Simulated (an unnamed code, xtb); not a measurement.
# Isomers of C2HF3 in order of energy

3 gas-phase structures of C2HF3, found in a search over its isomers (lower ones may exist). Each was relaxed with GFN2-xTB:

A. `FC=C(F)F`, a singlet
B. `F[C]C(F)F`, a singlet
C. `F[C]C(F)F`, a triplet

Q: Estimate their order in r2SCAN-D4/def2-SVP energy at these geometries, lowest first.

A: Calculated order at r2SCAN-D4/def2-SVP: A (0.0), B (249.9), C (256.1) kJ/mol.

Energies above the lowest of each column, in kJ/mol; the last columns are at B3LYP-D3(BJ)/def2-SVP geometries (a dash: not run or not comparable):

| structure | GFN2-xTB | HF/STO-3G | r2SCAN-D4/def2-SVP | B3LYP-D3(BJ)/def2-SVP | CCSD(T)/def2-TZVP |
| --- | --- | --- | --- | --- | --- |
| A | 0.0 | 0.0 | 0.0 | 0.0 | 0.0 |
| B | 257.9 | 207.1 | 249.9 | 237.3 | 218.1 |
| C | – | 147.5 | 256.1 | 280.1 | 280.7 |

Every level run on A puts it lowest or level with the lowest. Flexible structures stand in one conformer each, not always the lowest. GFN2-xTB has no spin polarisation and isn't compared across spin states. Open shells are spin-unrestricted.

Programs: unnamed code, xtb 6.7.1.

Wall times with 6 atoms in the input: unnamed code (15 runs), 0.08 s to 3.8 min each. They ran on 2 threads of Arm Neoverse V2. The hosts were shared, so the times are rough. The unnamed code was a development build.
